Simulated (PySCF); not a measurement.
Compound: C₄H₅Cl.
Numbering: `[Cl:1][CH:2]=[C:3]1[CH2:4][CH2:5]1` (hydrogens: H6 on C2; H7, H8 on C4; H9, H10 on C5)

Cartesian coordinates in Å at the PBE0-D3(BJ)/def2-SVP level; atoms count from 1:
```
atom  x, y, z in Å
Cl1    2.708   -1.108   -0.162
C2     1.566    0.194   -0.108
C3     0.265   -0.003   -0.014
C4    -0.856   -0.930    0.080
C5    -1.075    0.579    0.068
H6     2.024    1.184   -0.158
H7    -1.009   -1.468    1.022
H8    -1.134   -1.500   -0.814
H9    -1.379    1.064    1.002
H10   -1.505    1.031   -0.833
```

Theory: EOM-IP-CCSD/aug-cc-pVDZ in PySCF, restricted Hartree–Fock reference, frozen core, non-relativistic, gas phase, PBE0-D3(BJ)/def2-SVP geometry.

Hartree–Fock orbital energies give these Koopmans values (eV): HOMO 9.66, HOMO-1 12.03, HOMO-2 12.12, HOMO-3 12.61, HOMO-4 13.63, HOMO-5 14.43, HOMO-6 16.18, HOMO-7 17.95.

**Question.** What vertical ionisation energies does EOM-IP-CCSD give?

**Answer.** 
```tsv
leading hole (HF orbital)	Koopmans (eV)	EOM-IP-CCSD (eV)	change (eV)	one-hole share
HOMO	9.66	9.35	-0.31	0.96
HOMO-1	12.03	11.00	-1.03	0.95
HOMO-2	12.12	11.16	-0.96	0.95
HOMO-3	12.61	11.63	-0.98	0.95
HOMO-4	13.63	12.62	-1.01	0.94
HOMO-5	14.43	13.36	-1.07	0.95
HOMO-6	16.18	14.99	-1.19	0.94
HOMO-7	17.95	16.48	-1.47	0.93
```

**Question.** Does the order of the lines follow the orbital energies?

**Answer.** Yes, no two lines change places. The corrections run from -1.47 to -0.31 eV, with a mean of -1.00 eV over the 8 lines; no line lies above its Koopmans value. Koopmans values leave out both the relaxation of the orbitals and the change in correlation energy.

**Question.** At what kinetic energies would He I light (21.22 eV) eject these electrons?

**Answer.** 11.87 eV (HOMO), 10.22 eV (HOMO-1), 10.06 eV (HOMO-2), 9.59 eV (HOMO-3), 8.60 eV (HOMO-4), 7.86 eV (HOMO-5), 6.23 eV (HOMO-6), 4.74 eV (HOMO-7).

**Question.** What total energy has the lowest final state, and which wavelength reaches it?

**Answer.** E(CCSD) + ionisation energy = -614.57571 + 0.34346 = -614.23225 Eh, at the geometry of the initial state. The threshold wavelength is 1239.84 eV nm/9.35 eV = 132.6 nm.

One root was sought for each valence orbital with −ε under 21 eV, eight at most, so deeper holes and satellites are missing; no vibrational structure.

Cost: the PySCF run behind this (10 atoms in its input) took 1.9 min of wall time on one thread (processor not recorded).
